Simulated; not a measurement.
System: acetone, C3H6O, charge 0, multiplicity 1. SMILES: O=C(C)C
Coordinates optimised at B3LYP-D3(BJ)/def2-TZVP:
```
C
O 1 1.2088
C 1 1.5128 2 121.80
H 3 1.0873 1 110.09 2 0.36
H 3 1.0930 4 109.79 1 -121.49
H 3 1.0930 4 109.75 5 -117.13
C 1 1.5128 2 121.80 3 180.00
H 7 1.0873 1 110.09 2 0.36
H 7 1.0930 8 109.79 1 -121.49
H 7 1.0930 8 109.75 9 -117.13
```

Wanted: atomisation energy, in kcal/mol. Set-up: atomisation electronic, to ground-state atoms; non-relativistic; valence correlation only; open shells spin-unrestricted; no dispersion term unless named; spin-orbit terms left out. CBS marks a two-point X^-3 extrapolation of the correlation energy; Hartree-Fock from the larger set. The bracket is a focal-point correction in the basis named. Ab initio and DFT rows: single points at B3LYP-D3(BJ) geometries.

```json
[
 {"species": "CC(C)=O", "coefficient": "-1", "E at HF/STO-3G, Eh": "-189.53412", "E at wB97X-V/def2-TZVPD, Eh": "-193.17142"},
 {"species": "C atom", "coefficient": "+3", "E at HF/STO-3G, Eh": "-37.19839", "E at wB97X-V/def2-TZVPD, Eh": "-37.84665"},
 {"species": "H atom", "coefficient": "+6", "E at HF/STO-3G, Eh": "-0.46658", "E at wB97X-V/def2-TZVPD, Eh": "-0.50049"},
 {"species": "O atom", "coefficient": "+1", "E at HF/STO-3G, Eh": "-73.80415", "E at wB97X-V/def2-TZVPD, Eh": "-75.06921"}
]
```

Coupled cluster is a level with limits of its own, used here on species with T1 under 0.025 (0.045 for open shells) and stable references: RI-MP2/CBS(cc-pVTZ,cc-pVQZ)+[CCSD(T)-MP2]/cc-pVTZ. Value to compare with, RI-MP2/CBS(cc-pVTZ,cc-pVQZ)+[CCSD(T)-MP2]/cc-pVTZ: 978.0 kcal/mol. 1 Eh = 627.5095 kcal/mol.

Q: Work the quantity out at each level, and compare with RI-MP2/CBS(cc-pVTZ,cc-pVQZ)+[CCSD(T)-MP2]/cc-pVTZ.

A: 
- HF/STO-3G: the sum of coefficient times E is 1.33532 Eh, or 837.93 kcal/mol. Result: 837.9 kcal/mol. Its difference against RI-MP2/CBS(cc-pVTZ,cc-pVQZ)+[CCSD(T)-MP2]/cc-pVTZ is -140.1 kcal/mol.
- wB97X-V/def2-TZVPD: the sum of coefficient times E is 1.55932 Eh, or 978.49 kcal/mol. Result: 978.5 kcal/mol. Its difference against RI-MP2/CBS(cc-pVTZ,cc-pVQZ)+[CCSD(T)-MP2]/cc-pVTZ is 0.5 kcal/mol.
